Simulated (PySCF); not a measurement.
## Highest orbital energy against ionisation energy along the halogens

Calculated with PySCF 2.14, no spin-orbit coupling. Each cell gives −ε(HOMO) / ΔSCF in eV; NIST values include spin-orbit coupling, (s) semi-empirical, (t) theoretical.

```tsv
species	UHF	LDA	PBE	PBE0	r2SCAN	NIST (lowest levels)
F (x2c-TZVPPall, spin-free X2C)	18.455 / 15.641	10.215 / 17.911	10.126 / 17.603	12.447 / 17.410	10.666 / 17.504	17.423
Cl (x2c-TZVPPall, spin-free X2C)	13.025 / 11.759	8.082 / 13.177	7.992 / 12.939	9.503 / 12.935	8.372 / 12.994	12.968
Br (x2c-TZVPPall, spin-free X2C)	11.743 / 10.722	7.511 / 12.077	7.364 / 11.785	8.702 / 11.798	7.715 / 11.865	11.814
I (x2c-TZVPPall, spin-free X2C)	10.353 / 9.587	6.775 / 10.835	6.614 / 10.526	7.804 / 10.568	6.952 / 10.600	10.451
At (x2c-TZVPPall, spin-free X2C)	9.740 / 8.989	6.487 / 10.285	6.289 / 9.960	7.384 / 9.978	6.569 / 9.951	9.318
```

Q: How far is −ε(HOMO) from ΔSCF on average for each method, and why?

A: UHF 1.32 eV; LDA -5.04 eV; PBE -4.89 eV; PBE0 -3.37 eV; r2SCAN -4.53 eV. Hartree-Fock orbital energies lack relaxation and so exceed the ΔSCF value; semilocal functionals have convex E(N) from self-interaction, so their HOMO lies far too high; exact exchange moves hybrids part of the way back.
